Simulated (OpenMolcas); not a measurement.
# quartet AlO, step by step, part 2 of 2

OpenMolcas 26.06. The steps go on from the part before.

### 5 A single-point energy at SC-NEVPT2(3,3)/STO-3G (run 4)

The input, step4.input:

```
* AlO NEVPT2
&GATEWAY
BasLib=$CurrDir
Coord
2
angstrom
O        0.000000       0.000000      -0.024920
Al       0.000000       0.000000       1.594970
Basis=STO-3G
Group=NoSym
&SEWARD
&RASSCF
FileOrb=$CurrDir/step2.RasOrb
Spin=4
Nactel=3 0 0
Inactive=9
Ras2=3
OrbListing=Nothing
&CASPT2
SC-NEVPT2
Frozen=6
```

The basis set STO-3G is read from a file made from the Basis Set Exchange's data (not shown).

Started as:

```sh
$ export MOLCAS_MEM=1860
$ pymolcas step4.input > step4.log
```

Standard output:

```text
--- Start Module: gateway ---

                                              &GATEWAY

                       available to each process: 1.9 GB of memory, 1 thread

 Basis Set     1 Label: O.STO-3G
 Basis set is read from library:.
 basistype.tbl is not found

 Basis Set     2 Label: AL.STO-3G
 Basis set is read from library:.
 basistype.tbl is not found

++    Symmetry information:
      ---------------------

                    Character Table for C1

                             E
                    a        1  x, y, xy, Rz, z, xz, Ry, yz, Rx, I
--

++    Basis set information:
      ----------------------

      Basis set label: O.STO-3G.........

      Electronic valence basis set:
      ------------------
      Associated Effective Charge   8.000000 au
      Associated Actual Charge      8.000000 au
      Nuclear Model: Point charge

      Shell  nPrim  nBasis  Cartesian Spherical Contaminant
         s       6       2        X
         p       3       1        X

      Basis set label: AL.STO-3G.........

      Electronic valence basis set:
      ------------------
      Associated Effective Charge  13.000000 au
      Associated Actual Charge     13.000000 au
      Nuclear Model: Point charge

      Shell  nPrim  nBasis  Cartesian Spherical Contaminant
         s       9       3        X
         p       6       2        X
--

++    Molecular structure info:
      -------------------------

                    ************************************************
                    **** Cartesian Coordinates / bohr, angstrom ****
                    ************************************************

     Center  Label                x              y              z                     x              y              z
        1      O1               0.000000       0.000000      -0.047092              0.000000       0.000000      -0.024920
        2      AL2              0.000000       0.000000       3.014056              0.000000       0.000000       1.594970
--

            Nuclear Potential Energy             33.97417720 au

--- Stop Module: gateway /rc=_RC_ALL_IS_WELL_ ---

--- Start Module: seward ---

                                              &SEWARD

                       available to each process: 1.9 GB of memory, 1 thread

               SEWARD will generate:
                  Multipole Moment integrals up to order  2
                  Kinetic Energy integrals
                  Nuclear Attraction integrals (point charge)
                  One-Electron Hamiltonian integrals
                  Velocity integrals
                  Orbital angular momentum around (  0.0000   0.0000   1.8748 )
                  Velocity quadrupole around (  0.0000   0.0000   1.8748 )
                  Two-Electron Repulsion integrals

                   Integrals are discarded if absolute value <: 1.00E-14
                   Integral cutoff threshold is set to       <: 1.00E-16

            Nuclear Potential Energy             33.97417720 au

      Basis set specifications :
      Symmetry species         a
      Basis functions           14

--- Stop Module: seward /rc=_RC_ALL_IS_WELL_ ---

--- Start Module: rasscf ---

                                              &RASSCF

                       available to each process: 1.9 GB of memory, 1 thread

      Header of the ONEINT file:
      --------------------------

      OrdInt status: non-squared

      Cartesian coordinates in angstrom:
      -----------------------------------------------------
      No.  Label        X            Y            Z
      -----------------------------------------------------
       1   O1         0.00000000   0.00000000  -0.02492000
       2   AL2        0.00000000   0.00000000   1.59497000
      -----------------------------------------------------
      Nuclear repulsion energy =   33.97417720

++    Wave function specifications:
      -----------------------------

      Number of closed shell electrons          18
      Number of electrons in active shells       3
      Max number of holes in RAS1 space          0
      Max nr of electrons in RAS3 space          0
      Number of inactive orbitals                9
      Number of active orbitals                  3
      Number of secondary orbitals               2
      Spin quantum number                      1.5
      State symmetry                             1
--

++    Orbital specifications:
      -----------------------

      Symmetry species                           1
                                                 a
      Frozen orbitals                            0
      Inactive orbitals                          9
      Active orbitals                            3
      RAS1 orbitals                              0
      RAS2 orbitals                              3
      RAS3 orbitals                              0
      Secondary orbitals                         2
      Deleted orbitals                           0
      Number of basis functions                 14
--

++    CI expansion specifications:
      ----------------------------

      Number of CSFs                             1
      Number of determinants                     1
      Number of root(s) required                 1
      Root chosen for geometry opt.              1
      CI root used                               1

      highest root included in the CI            1
      max. size of the explicit Hamiltonian      1
--

++    Optimization specifications:
      ----------------------------

      RASSCF algorithm: Conventional
      Maximum number of macro iterations       200
      Maximum number of SX iterations          100
      Threshold for RASSCF energy            1.000E-08
      Threshold for max MO rotation          1.000E-01
      Threshold for max BLB element          1.000E-04
      Level shift parameter                  5.000E-01
      Make Quasi-Newton update
--

      The MO-coefficients are taken from the file:
      step2.RasOrb
      Title: RASSCF average (pseudo-natural) orbitals

      Total molecular charge    0.00

      ************************************************************************************************************************
      *                                            Wave function control section                                             *
      ************************************************************************************************************************

                                         RASSCF iterations: Energy and convergence statistics
                                         ----------------------------------------------------

          iter iter root      energy       change     param      element    value   shift minimum  type update hh:mm:ss
 Nr of preliminary CI iterations:   1
        1   1    3    1  -312.65413030    0.00E+00   1.99E-05    8  10 1  1.37E-05   0.34   0.00    SX    NO    0:00:00
        2   1    3    1  -312.65413030   -5.87E-10   1.74E-05    8  10 1  1.19E-05   0.34   0.00    SX    NO    0:00:00
        3   1    3    1  -312.65413030   -4.10E-10   1.51E-05    8  10 1  1.04E-05   0.34   0.00    SX    NO    0:00:00
        4   1    3    1  -312.65413030   -3.04E-10   1.32E-05    8  10 1  9.05E-06   0.34   0.00    SX    NO    0:00:00
      Convergence after  4 iterations
        5   1    3    1  -312.65413030   -2.30E-10   1.32E-05    8  10 1  7.89E-06   0.34   0.00    SX    NO    0:00:00

      ************************************************************************************************************************
                                                      Wave function printout:
                       occupation of active orbitals, and spin coupling of open shells (u,d: Spin up or down)
      ************************************************************************************************************************

      Note: transformation to natural orbitals
      has been made, which may change the order of the CSFs.

      printout of CI-coefficients larger than  0.05 for root  1
      energy=    -312.654130
      conf/sym  111     Coeff  Weight
             1  uuu   1.00000 1.00000

      Natural orbitals and occupation numbers for root  1
      sym 1:   1.000000   1.000000   1.000000

      ************************************************************************************************************************
      *                                                    Final results                                                     *
      ************************************************************************************************************************

++    Final optimization conditions:
      ------------------------------

      Average CI energy                            -312.65413030
      RASSCF energy for state  1                   -312.65413030
      Super-CI energy                                -0.00000000
      RASSCF energy change                           -0.00000000
      Max change in MO coefficients              -1.226E-05
      Max non-diagonal density matrix element     1.318E-05
      Maximum BLB matrix element                  7.890E-06
      (orbital pair   8,  10 in symmetry   1)
      Norm of electronic gradient            8.077E-06
--

      Final state energy(ies):
      ------------------------

::    RASSCF root number  1 Total energy:   -312.65413030
      Von Neumann Entropy (Root   1) =  1.50000

      Mulliken population analysis for root number:  1
      -----------------------------------------------

++    Molecular charges:
      ------------------

      Mulliken charges per centre
      ---------------------------

                O1      AL2
      Total    8.3713 12.6287

      N-E     -0.3713  0.3713

      Total electronic charge=   21.000000

      Total            charge=   -0.000000
--

      Expectation values of various properties for root number:  1
      -----------------------------------------------------------

++    Molecular properties:
      ---------------------

      Charge (e):
                      =   -0.0000
      Dipole Moment (debye):
      Origin of the operator (angstrom)=    0.0000    0.0000    0.9921
                   X=  5.4693E-06               Y= -1.2754E-06               Z=  2.5672E+00           Total=  2.5672E+00
      Quadrupole Moment (debye*angstrom):
      Origin of the operator (angstrom)=    0.0000    0.0000    0.9921
                  XX= -1.2919E+01              XY=  3.5015E-01              XZ= -1.4002E-04              YY= -1.1386E+01
                  YZ=  3.0310E-05              ZZ= -1.4525E+01
      In traceless form (debye*angstrom)
                  XX=  3.6346E-02              XY=  5.2523E-01              XZ= -2.1003E-04              YY=  2.3356E+00
                  YZ=  4.5466E-05              ZZ= -2.3719E+00
--

      Mulliken spin population analysis for root number:  1
      ---------------------------------------------------

++    Molecular charges:
      ------------------

      Mulliken spin population per centre
      ---------------------------

                O1      AL2
      Total    1.1063  1.8937

      Total electronic spin=    3.000000
--

      Average orbitals are written to the RASORB file
      Natural orbitals for root   1 are written to the RASORB.1 file
      Spin density orbitals for root   1 are written to the SPDORB.1 file

--- Stop Module: rasscf /rc=_RC_ALL_IS_WELL_ ---

--- Start Module: caspt2 ---

                                              &CASPT2

                       available to each process: 1.9 GB of memory, 1 thread

 ###############################################################################
 ###    WARNING: User changed nr of frozen orbitals.                         ###
 ###############################################################################

++    Wave function specifications:
      -----------------------------

      Number of closed shell electrons           6
      Number of electrons in active shells       3
      Max number of holes in RAS1 space          0
      Max number of electrons in RAS3 space      0
      Number of inactive orbitals                3
      Number of active orbitals                  3
      Number of secondary orbitals               2
      Spin quantum number                      1.5
      State symmetry                             1
      Number of CSFs                             1
      Number of CASSCF root(s) available         1
      NEVPT2 state passed to geometry opt.       1
      A file JOBMIX will be created
      This is a high spin open shell RHF reference function
--

++    Orbital specifications:
      -----------------------

      Symmetry species                           1
                                                 a
      Frozen orbitals                            6
      Inactive orbitals                          3
      Active orbitals                            3
      Secondary orbitals                         2
      Deleted orbitals                           0
      Number of basis functions                 14
--

++    NEVPT2 specifications:
      ----------------------

      Type of calculation                        SS-NEVPT2
      Internal contraction for energies          partially and strongly contracted
                                                 (PC-NEVPT2 and SC-NEVPT2)
      Denominator threshold for SC-NEVPT2        1.00E-09
      Fock operator                              state-specific
      0th-order Hamiltonian                      DYALL
      IPEA shift                                 0.00
      Real shift                                 0.00
      Imaginary shift                            0.00
      The input orbitals will be transformed to quasi-canonical
--

--------------------------------------------------------------------------------
 Estimated memory requirements:
  POLY3 :                   250087
  RHS:                      250668
  SIGMA :                   250432
  PRPCTL:                        0
 Available workspace:    232492003

++ NEVPT2 computation for group   1

********************************************************************************
 Multi-State initialization phase begins for group   1
--------------------------------------------------------------------------------
********************************************************************************
 Compute H0 matrices for state    1
--------------------------------------------------------------------------------
--------------------------------------------------------------------------------
 H0 matrices have been computed.

********************************************************************************
  NEVPT2 EQUATION SOLUTION
--------------------------------------------------------------------------------
 ###############################################################################
 ###    Location: AixRd                                                      ###
 ###    File: LUCIEX                                                         ###
 ###    Premature abort while reading buffer from disk                       ###
 ###    End of file reached                                                  ###
 ###############################################################################

--- Stop Module: caspt2 /rc=-6 ---

.########################.
.# Non-zero return code #.
.########################.

    Timing: Wall=1.47 User=1.17 System=0.29
```

Run time: 1.7 s. Hardware: 1 thread of Arm Neoverse V1, shared host; peak memory 0.37 GiB.

The run ended with an error.

### 6 The energy at MRCI(3,3)/STO-3G (run 5)

The input, step5.inp:

```
&GATEWAY
  BasLib=$CurrDir
  Coord
  2
  angstrom
  O        0.000000       0.000000      -0.024920
  Al       0.000000       0.000000       1.594970
  Basis=STO-3G
  Group=NoSym

&SEWARD

&RASSCF
  FileOrb=$CurrDir/step2.RasOrb
  Spin=4
  Nactel=3 0 0
  Inactive=9
  Ras2=3
  OrbListing=Nothing

&MOTRA
  LumOrb
  Frozen=6

&GUGA
  Electrons=9
  Spin=4
  Inactive=3
  Active=3
  CIAll=1

&MRCI
  SDCI
```

The basis set STO-3G is read from a file made from the Basis Set Exchange's data (not shown).

Started as:

```sh
$ export MOLCAS_MEM=1860
$ pymolcas step5.inp > step5.log
```

Standard output (excerpt; [...] marks lines left out):

```text
--- Start Module: gateway ---
[...]
--- Stop Module: gateway /rc=_RC_ALL_IS_WELL_ ---
[...]
      Basis functions           14
[...]
      Number of active orbitals                  3
[...]
      Spin quantum number                      1.5
[...]
      Active orbitals                            3
[...]
      Number of CSFs                             1
[...]
      Number of root(s) required                 1
[...]
      Convergence after  4 iterations
[...]
      printout of CI-coefficients larger than  0.05 for root  1
      energy=    -312.654130
      conf/sym  111     Coeff  Weight
             1  uuu   1.00000 1.00000
      Natural orbitals and occupation numbers for root  1
      sym 1:   1.000000   1.000000   1.000000
      ************************************************************************************************************************
      *                                                    Final results                                                     *
[...]
::    RASSCF root number  1 Total energy:   -312.65413030
[...]
      Dipole Moment (debye):
      Origin of the operator (angstrom)=    0.0000    0.0000    0.9921
                   X=  5.4693E-06               Y= -1.2754E-06               Z=  2.5672E+00           Total=  2.5672E+00
      Quadrupole Moment (debye*angstrom):
[...]
      *** WARNING: Default frozen orbitals is overwritten by user input.
      *** Default values:   3
[...]
--- Start Module: guga ---
[...]
--- Stop Module: guga /rc=_RC_ALL_IS_WELL_ ---
--- Start Module: mrci ---
[...]
       (But an ACPF correction will be computed)
       USE THE DEFAULT ACPF G-VALUE GFAC=  0.22222222222222221
[...]
                      CI ENERGY:  -312.69087165
[...]
                ACPF CORRECTION:    -0.00494142
[...]
      Total electronic charge=   21.000000
      Total            charge=   -0.000000
[...]
     ACPF CORRECTION:     -0.00494142
[...]
  CI State   1     Total energy:   -312.69087165     QDav:     -0.00660714     QACPF:     -0.00494142
[...]
--- Stop Module: mrci /rc=_RC_ALL_IS_WELL_ ---
[...]
```

It took 1.8 s on 1 thread of Arm Neoverse V1, shared host; peak memory 0.37 GiB.

### 7 Results

The summary covers parts 1 to 2.

| quantity | value |
| --- | --- |
| run 1, UHF/STO-3G: total energy | -312.65591 Eh |
| run 1, UHF/STO-3G: dipole moment | 2.51 D |
| run 1, UHF/STO-3G: HOMO energy (highest over α and β) | -0.38 eV |
| run 1, UHF/STO-3G: LUMO energy (lowest over α and β) | 7.06 eV |
| run 1, UHF/STO-3G: ⟨S²⟩ | 3.756 |
| run 2, CASSCF(3,3)/STO-3G: total energy | -312.65413 Eh |
| run 2, CASSCF(3,3)/STO-3G: dipole moment (CASSCF density) | 2.57 D |
| run 3, CASPT2(3,3)/STO-3G: total energy | -312.67743 Eh |
| run 3, CASPT2(3,3)/STO-3G: dipole moment (CASSCF density) | 2.57 D |
| run 5, MRCI(3,3)/STO-3G: total energy | -312.69087 Eh |
| run 5, MRCI(3,3)/STO-3G: dipole moment (CASSCF density) | 2.57 D |
| run 4, SC-NEVPT2(3,3)/STO-3G | no result (crashed) |

**Reading.** 1 of the 5 runs did not end normally.
